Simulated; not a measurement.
`C=C(C)CO` → `C=COCC`  (isomerisation)

Isolated molecules relaxed with PBE0-D4/def2-TZVP; ΔE leaves out vibrations. CCSD(T)/CBS adds triple-zeta CCSD(T) − MP2 to the extrapolated MP2 energy (def2 sets, frozen cores). DFT in def2-TZVPP. B3LYP here is the variant with VWN-RPA as its local correlation; programs differ in this. Each species was taken in one conformer, which may not be the lowest.

```csv
level,ΔE (kJ/mol)
B3LYP-D4,15.4
PBE,13.6
```

(1) What does CCSD(T)/CBS give? (An estimate is asked.)

Largest T1 diagnostic among the species: 0.012.

Answers

(1) Computed: +23.2 kJ/mol. The listed levels differ from it by -7.8, -9.6 kJ/mol.

From PBE to PBE0 (25 % exact exchange), in def2-TZVPP and without D4, ΔE moves by +3.4 kJ/mol. In def2-TZVPP, CCSD(T) changes the Hartree–Fock value by +6.2 kJ/mol (the triples alone add −0.4 kJ/mol) and MP2 changes it by +9.4 kJ/mol.

CCSD(T)/CBS has its own doubt, a few kJ/mol and more with outer-core shells, so smaller differences from it don't rank the levels.

Wall times of runs on species here (13 atoms): PBE0-D4/def2-TZVPP single point (2 runs), 2.7 s each; CCSD(T)/def2-TZVPP single point (2 runs), 3.4 to 3.6 min each. They ran on 4 threads of Arm Neoverse V1. The hosts were shared, so the times are rough. The program was a development build.
